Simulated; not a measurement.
B12P2 (R-3m, No. 166; cell taken from a computed entry), treated with HSE06 (PAW).

Settings: plane-wave cutoff 520 eV, 6×6×6 k mesh, scalar-relativistic PAW data made under PBE.

Cell (relaxed at this level):

```
B6P
1.0
    2.98308     1.72228     3.93131
   -2.98308     1.72228     3.93131
    0.00000    -3.44457     3.93131
B P
12 2
Cartesian
 -1.59234   0.91934   4.26609
  1.59234  -0.91934   7.52783
  0.00000  -1.83867   4.26609
  0.00000   1.83867   7.52783
  1.59234   0.91934   4.26609
 -1.59234  -0.91934   7.52783
 -0.93427   0.53940   1.38443
  0.93427  -0.53940  10.40948
  0.00000  -1.07880   1.38443
  0.00000   1.07880  10.40948
  0.93427   0.53940   1.38443
 -0.93427  -0.53940  10.40948
  0.00000   0.00000   4.77997
  0.00000   0.00000   7.01395
```

Predict the Voigt–Reuss–Hill bulk modulus, Voigt–Reuss–Hill shear modulus (Hill average), Young modulus and Poisson ratio.


- Voigt–Reuss–Hill bulk modulus = 212 GPa
- Voigt–Reuss–Hill shear modulus (Hill average) = 205 GPa
- Young modulus = 464 GPa
- Poisson ratio = 0.135

Note: the relaxation could not lower the start's symmetry, so the cell can be a saddle point above a distorted one.

Elastic constants are with the ions relaxed.

The computed numbers hold no vibrational or temperature effects.

Cost on a shared machine: very roughly 8 core-hours.
